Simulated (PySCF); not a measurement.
**UHF/STO-3G run of NS (Mononitrogen monosulfide)**

What is the vertical doublet–quartet gap of NS (Mononitrogen monosulfide) at UHF/STO-3G? 

Program for the calculation: PySCF 2.14.0.

7 further runs of the same task are left out: 2 that didn't finish, 5 set aside as unsound or not needed.

## Step 1: Starting point

The species is NS (2 atoms), meant as a doublet with charge 0. As SMILES, `[N]=S`. Geometry: relaxed at GFN2-xTB.

Bond lengths: N1–S2 1.463 Å.

## Step 2: The energy at UHF/STO-3G

File job.py:

```python
# Mononitrogen monosulfide
from pyscf import gto

mol = gto.M(
    atom='N 0.000000 0.000000 0.000000; S 0.000000 0.000000 1.463180',
    spin=1,
    basis='sto-3g',
    verbose=3,
    max_memory=1860,
)

myscf = mol.UHF()
myscf.conv_tol = 1e-10
myscf.kernel()
if not myscf.converged:
    myscf = myscf.newton().run(myscf.mo_coeff, myscf.mo_occ)

energy = myscf.e_tot
print(f'total energy: {energy:.8f} hartree')
```

On the command line:

```console
$ OMP_NUM_THREADS=1 python job.py
```

The program printed:

```text
converged SCF energy = -446.823920560827  <S^2> = 0.80254077  2S+1 = 2.0518682
total energy: -446.82392056 hartree
```

Run time: 0.56 s. Hardware: 1 thread of Arm Neoverse V2, shared host; peak memory 0.12 GiB.

## Step 3: The quartet, same level

File job.py:

```python
from pyscf import gto, scf

system = gto.M(
    atom='''
N        0.000000       0.000000       0.000000
S        0.000000       0.000000       1.463180
''',
    spin=3,
    max_memory=1860,
    charge=0,
    verbose=3,
    basis='sto-3g',
)

myscf = scf.UHF(system)
myscf.conv_tol = 1e-10
myscf.kernel()
if not myscf.converged:
    myscf = myscf.newton().run(myscf.mo_coeff, myscf.mo_occ)

e_final = myscf.e_tot
print('E = %.10f Eh' % e_final)
```

On the command line:

```console
$ OMP_NUM_THREADS=1 python job.py
```

The program printed:

```text
WARN: HOMO -0.0137307499925893 >= LUMO -0.357741670851527

converged SCF energy = -446.727950767261  <S^2> = 3.7504339  2S+1 = 4.000217
E = -446.7279507673 Eh
```

It took 0.46 s on 1 thread of Arm Neoverse V2, shared host; peak memory 0.098 GiB.

## Step 4: What came out

At UHF/STO-3G:

| quantity | value |
| --- | --- |
| doublet: total energy | -446.82392 Eh |
| doublet: dipole moment | 1.26 D |
| doublet: HOMO energy (highest over α and β) | -6.48 eV |
| doublet: LUMO energy (lowest over α and β) | 5.67 eV |
| doublet: ⟨S²⟩ | 0.803 |
| quartet: total energy | -446.72795 Eh |
| quartet: dipole moment | 0.43 D |
| quartet: HOMO energy (highest over α and β) | -6.49 eV |
| quartet: LUMO energy (lowest over α and β) | 3.34 eV |
| quartet: ⟨S²⟩ | 3.750 |
| vertical energy of the quartet above the doublet | 2.611 eV |

**Reading.** At this shape the quartet lies 2.61 eV (252 kJ/mol) above the doublet. In a minimal basis such a difference can be off by several eV, whatever the method.
